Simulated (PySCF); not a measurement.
Predicted microwave data (PBE0-D3(BJ)/def2-SVP geometry optimisation, gas phase in PySCF 2.14.0) for one isomer of C3H7NO2:

* Rotational constants: A = 6651, B = 2427, C = 2276 MHz
* Dipole components: |μa| = 2.87 D, |μb| = 1.85 D, |μc| = 0.99 D
* Inertial defect: -62.21 u·Å²
* κ: -0.93

Task: Which candidate fits, each taken in the one conformer that was computed?
A. `[CH3:1][O:2][CH2:3][C:4]([NH2:5])=[O:6]` with C1–O2–C3–C4 180°, O2–C3–C4–N5 -1°, C3–C4–N5–H 180° and 0° (2-methoxyacetamide)
B. `[CH3:1][CH:2]([CH3:3])[N+:4](=[O:5])[O-:6]` with C1–C2–N4–O5 -119°
C. `[CH3:1][CH2:2][CH2:3][N+:4](=[O:5])[O-:6]` with C1–C2–C3–N4 64°, C2–C3–N4–O5 34°

Result: C. It is CCC[N+](=O)[O-], a near-prolate asymmetric top, point group C1. The candidates at the same level (rigid rotor, commonest isotopes):

| SMILES | A (MHz) | B (MHz) | C (MHz) | μa (D) | μb (D) | μc (D) | Δ (u·Å²) | point group | rotor |
| --- | --- | --- | --- | --- | --- | --- | --- | --- | --- |
| CC(C)[N+](=O)[O-] | 5192 | 2934 | 2735 | 3.56 | 0.06 | 0.92 | -84.84 | Cs | asymmetric top |
| CCC[N+](=O)[O-] | 6651 | 2427 | 2276 | 2.87 | 1.85 | 0.99 | -62.21 | C1 | near-prolate asymmetric top |
| COCC(N)=O | 9184 | 2081 | 1734 | 3.16 | 1.82 | 0.03 | -6.43 | – | near-prolate asymmetric top |

`CC(C)[N+](=O)[O-]` has A 22 % too low; `COCC(N)=O` has A 38 % too high. No structure here is proved a minimum.

Time and hardware: 3 timed runs behind this (PBE0-D3(BJ)/def2-SVP geometry optimisation; inputs of 13 atoms) took 22 s to 2.2 min of wall time each, on one thread of AMD EPYC 7R43 or Intel Xeon Platinum 8259CL (where recorded). Some hosts were shared with other jobs.
